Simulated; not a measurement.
Pulling on the Al1–H2 bond in AlH3 (SMILES [AlH3]) (multiplicity 1 held, fragments rigid). Energies count from the point at 1.580 Å.
Geometry at that point (charge 0, multiplicity 1):
```tsv
atom	x (Å)	y (Å)	z (Å)
Al	0.0000	0.0000	0.0000
H	1.5733	-0.1462	-0.0016
H	-0.9132	-1.2895	0.0010
H	-0.6601	1.4356	0.0006
```

Signs of static correlation in cc-pV(T+d)Z, with CASSCF(2,2), from runs.

```csv
R (Å),T1 of restricted CCSD,⟨S²⟩ of UHF,largest double amplitude of restricted CCSD,weight of the CASSCF reference in MRCISD,CASSCF natural occupations
1.264,0.008,0.000,0.028,0.945,1.99 0.01
1.422,0.008,0.000,0.029,0.944,1.98 0.02
1.580,0.008,0.000,0.030,0.944,1.98 0.02
1.738,0.009,0.000,0.033,0.944,1.97 0.03
1.896,0.010,0.000,0.066,0.943,1.96 0.04
2.133,0.013,0.000,0.105,0.944,1.93 0.07
2.370,(withheld),0.120,0.150,0.944,1.90 0.10
2.765,0.033,(withheld),0.247,0.944,1.80 0.20
3.160,0.057,0.867,0.373,0.944,1.64 0.36
3.634,0.092,0.960,0.556,0.944,1.43 0.57
4.266,0.133,0.994,0.790,0.944,1.21 0.79
5.056,0.156,1.003,0.968,0.944,1.08 0.92
```

Question: Fill in the missing entries.

Answer: 
- 2.370, T1 of restricted CCSD: 0.018
- 2.765, ⟨S²⟩ of UHF: 0.656

Doubts at one or more of the structures used: a restricted determinant that unrestricted orbitals would lower (R-CCSD(T)/cc-pV(T+d)Z); T1 above 0.05 (R-CCSD(T)/cc-pV(T+d)Z, U-CCSD(T)/cc-pV(T+d)Z); other coupled-cluster roots lie near (R-CCSD(T)/cc-pV(T+d)Z); a spin-contaminated determinant (U-CCSD(T)/cc-pV(T+d)Z).
